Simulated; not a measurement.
Born–Oppenheimer molecular dynamics of C2H7B (10 atoms, charge 0, multiplicity 1). It goes on from the last frame of an earlier run, with new velocities.

The calculation used an electronic-structure code, RKS CAM-B3LYP/6-31G*.

| Quantity | Value |
| --- | --- |
| ensemble | NVE (velocity Verlet) |
| time step | 0.5 fs |
| steps asked | 150 |
| starting velocities drawn for | 500 K |
| seed | 898917 |

Frames 0.5 fs apart, positions in Å, forces in eV/Å.

Velocities at 15.0 fs (Å/ps):

```
B -7.01 -5.69 1.51
C 1.80 2.47 -0.82
H 2.23 -11.60 -24.95
H -24.91 -5.72 3.55
H 1.78 3.74 -0.70
H 11.30 25.90 -8.03
C 8.92 2.67 -0.75
H -9.81 -2.10 18.22
H 3.27 -7.18 5.89
H -36.38 -3.24 8.65
```

```xyz
10
Properties=species:S:1:pos:R:3:forces:R:3 time_fs=15.0 energy_less_start_eV=0.188 T=318
B 0.004 -0.094 0.002 0.01 -0.86 0.27
C -0.049 0.080 1.565 -0.01 -1.65 -0.63
H -1.089 -0.098 1.868 0.10 0.59 0.26
H 0.532 -0.730 2.043 0.22 0.56 0.06
H 0.323 1.049 1.845 0.15 0.57 0.57
H 0.997 -0.513 -0.585 -0.39 0.51 0.24
C -1.360 0.005 -0.730 -0.81 0.65 -1.57
H -1.709 -1.004 -1.033 0.26 0.13 0.24
H -2.191 0.458 -0.146 0.50 -0.18 -0.23
H -1.300 0.537 -1.722 -0.02 -0.33 0.79
10
Properties=species:S:1:pos:R:3:forces:R:3 time_fs=15.5 energy_less_start_eV=0.191 T=316
B 0.000 -0.097 0.002 0.32 -0.75 0.20
C -0.048 0.081 1.565 -0.07 -1.62 -0.69
H -1.088 -0.103 1.855 0.01 0.64 0.33
H 0.520 -0.732 2.045 0.33 0.50 0.10
H 0.324 1.052 1.845 0.11 0.50 0.55
H 1.002 -0.499 -0.588 -0.47 0.49 0.29
C -1.356 0.006 -0.730 -1.16 0.49 -1.40
H -1.714 -1.005 -1.024 0.31 0.17 0.23
H -2.188 0.455 -0.144 0.53 -0.16 -0.21
H -1.318 0.535 -1.717 0.08 -0.26 0.60
10
Properties=species:S:1:pos:R:3:forces:R:3 time_fs=16.0 energy_less_start_eV=0.195 T=312
B -0.003 -0.101 0.003 0.61 -0.63 0.14
C -0.048 0.082 1.564 -0.11 -1.51 -0.72
H -1.087 -0.107 1.844 -0.09 0.68 0.40
H 0.508 -0.733 2.047 0.45 0.43 0.14
H 0.325 1.055 1.847 0.05 0.37 0.51
H 1.007 -0.485 -0.591 -0.52 0.45 0.32
C -1.352 0.008 -0.731 -1.45 0.32 -1.19
H -1.718 -1.006 -1.014 0.36 0.19 0.21
H -2.185 0.450 -0.142 0.53 -0.14 -0.17
H -1.336 0.533 -1.710 0.19 -0.16 0.37
10
Properties=species:S:1:pos:R:3:forces:R:3 time_fs=16.5 energy_less_start_eV=0.202 T=305
B -0.006 -0.104 0.004 0.86 -0.48 0.08
C -0.047 0.082 1.563 -0.14 -1.33 -0.72
H -1.086 -0.108 1.834 -0.18 0.70 0.46
H 0.498 -0.733 2.049 0.55 0.35 0.19
H 0.327 1.060 1.850 -0.02 0.20 0.44
H 1.009 -0.469 -0.594 -0.54 0.39 0.33
C -1.348 0.009 -0.732 -1.68 0.12 -0.95
H -1.721 -1.006 -1.004 0.39 0.19 0.18
H -2.180 0.446 -0.140 0.49 -0.09 -0.11
H -1.354 0.530 -1.702 0.28 -0.05 0.10
10
Properties=species:S:1:pos:R:3:forces:R:3 time_fs=17.0 energy_less_start_eV=0.213 T=294
B -0.009 -0.107 0.005 1.07 -0.33 0.03
C -0.046 0.082 1.562 -0.16 -1.12 -0.70
H -1.085 -0.109 1.824 -0.25 0.72 0.52
H 0.489 -0.732 2.052 0.64 0.26 0.24
H 0.328 1.065 1.854 -0.09 0.01 0.35
H 1.011 -0.452 -0.595 -0.54 0.33 0.33
C -1.344 0.011 -0.733 -1.85 -0.08 -0.69
H -1.723 -1.005 -0.993 0.41 0.17 0.14
H -2.174 0.441 -0.138 0.42 -0.04 -0.03
H -1.371 0.527 -1.695 0.35 0.08 -0.20
10
Properties=species:S:1:pos:R:3:forces:R:3 time_fs=17.5 energy_less_start_eV=0.228 T=281
B -0.012 -0.111 0.006 1.24 -0.16 -0.01
C -0.045 0.082 1.561 -0.19 -0.91 -0.64
H -1.085 -0.107 1.816 -0.30 0.72 0.56
H 0.481 -0.731 2.055 0.71 0.18 0.28
H 0.329 1.070 1.859 -0.16 -0.19 0.26
H 1.011 -0.435 -0.596 -0.50 0.26 0.32
C -1.341 0.013 -0.735 -1.96 -0.27 -0.43
H -1.724 -1.004 -0.982 0.41 0.13 0.10
H -2.167 0.436 -0.137 0.33 0.03 0.06
H -1.387 0.524 -1.687 0.42 0.21 -0.49
10
Properties=species:S:1:pos:R:3:forces:R:3 time_fs=18.0 energy_less_start_eV=0.244 T=265
B -0.015 -0.114 0.007 1.37 0.02 -0.05
C -0.044 0.082 1.560 -0.22 -0.71 -0.56
H -1.086 -0.104 1.810 -0.32 0.72 0.60
H 0.476 -0.729 2.059 0.76 0.11 0.31
H 0.330 1.075 1.864 -0.23 -0.37 0.16
H 1.010 -0.416 -0.596 -0.45 0.18 0.29
C -1.338 0.014 -0.736 -2.00 -0.44 -0.20
H -1.724 -1.003 -0.970 0.41 0.07 0.05
H -2.159 0.432 -0.135 0.22 0.10 0.16
H -1.402 0.521 -1.681 0.47 0.31 -0.75
10
Properties=species:S:1:pos:R:3:forces:R:3 time_fs=18.5 energy_less_start_eV=0.260 T=250
B -0.017 -0.117 0.007 1.45 0.20 -0.08
C -0.043 0.082 1.559 -0.27 -0.55 -0.46
H -1.087 -0.099 1.804 -0.31 0.70 0.62
H 0.472 -0.727 2.064 0.77 0.07 0.32
H 0.330 1.079 1.870 -0.27 -0.52 0.06
H 1.008 -0.398 -0.595 -0.36 0.09 0.24
C -1.336 0.015 -0.738 -2.00 -0.56 -0.02
H -1.723 -1.002 -0.959 0.39 0.00 0.00
H -2.151 0.427 -0.133 0.09 0.18 0.26
H -1.416 0.519 -1.677 0.51 0.39 -0.95
10
Properties=species:S:1:pos:R:3:forces:R:3 time_fs=19.0 energy_less_start_eV=0.272 T=238
B -0.019 -0.121 0.008 1.50 0.38 -0.11
C -0.043 0.081 1.557 -0.32 -0.44 -0.32
H -1.089 -0.093 1.800 -0.27 0.68 0.64
H 0.470 -0.724 2.070 0.75 0.05 0.31
H 0.330 1.081 1.875 -0.30 -0.64 -0.03
H 1.005 -0.379 -0.594 -0.26 0.01 0.19
C -1.334 0.017 -0.739 -1.96 -0.63 0.09
H -1.721 -1.000 -0.947 0.35 -0.08 -0.05
H -2.143 0.423 -0.131 -0.03 0.26 0.35
H -1.428 0.519 -1.675 0.54 0.42 -1.06
10
Properties=species:S:1:pos:R:3:forces:R:3 time_fs=19.5 energy_less_start_eV=0.280 T=230
B -0.021 -0.124 0.009 1.50 0.56 -0.13
C -0.042 0.081 1.556 -0.39 -0.38 -0.17
H -1.092 -0.084 1.798 -0.21 0.64 0.64
H 0.469 -0.722 2.076 0.71 0.05 0.28
H 0.329 1.082 1.881 -0.31 -0.70 -0.12
H 1.002 -0.360 -0.592 -0.13 -0.08 0.13
C -1.333 0.018 -0.741 -1.90 -0.65 0.12
H -1.719 -0.999 -0.936 0.31 -0.16 -0.11
H -2.134 0.419 -0.127 -0.15 0.32 0.42
H -1.440 0.519 -1.675 0.57 0.40 -1.07
10
Properties=species:S:1:pos:R:3:forces:R:3 time_fs=20.0 energy_less_start_eV=0.284 T=227
B -0.022 -0.127 0.010 1.48 0.73 -0.15
C -0.042 0.080 1.554 -0.47 -0.39 0.00
H -1.096 -0.075 1.797 -0.12 0.59 0.63
H 0.471 -0.719 2.083 0.63 0.08 0.23
H 0.327 1.082 1.887 -0.29 -0.72 -0.19
H 0.998 -0.342 -0.590 0.00 -0.16 0.06
C -1.331 0.019 -0.742 -1.85 -0.60 0.09
H -1.715 -0.999 -0.924 0.26 -0.24 -0.16
H -2.126 0.417 -0.123 -0.24 0.38 0.47
H -1.450 0.520 -1.678 0.59 0.34 -0.98
10
Properties=species:S:1:pos:R:3:forces:R:3 time_fs=20.5 energy_less_start_eV=0.283 T=227
B -0.023 -0.131 0.011 1.42 0.89 -0.16
C -0.041 0.079 1.553 -0.55 -0.44 0.18
H -1.099 -0.064 1.798 -0.02 0.53 0.61
H 0.474 -0.716 2.091 0.53 0.13 0.17
H 0.324 1.079 1.892 -0.26 -0.69 -0.25
H 0.994 -0.324 -0.588 0.14 -0.24 -0.02
C -1.331 0.020 -0.744 -1.80 -0.51 0.00
H -1.711 -0.998 -0.914 0.21 -0.31 -0.21
H -2.119 0.415 -0.117 -0.31 0.41 0.48
H -1.459 0.522 -1.683 0.62 0.23 -0.81
```

Of the whole run (75 fs, mean temperature of the second half 259 K): The conserved energy stayed within 0.13 meV per atom of its start (net change 0.061 meV per atom), so the integration is sound. Over the second half the temperature averaged 0.52 of the 500 K drawn at the start: a run that starts near a minimum puts about half its kinetic energy into the potential. A run of 0.075 ps of so small a system gives no equilibrium averages.

Run time: 4.1 min on 1 thread of Arm Neoverse V2 (shared host), peak memory 0.12 GiB.
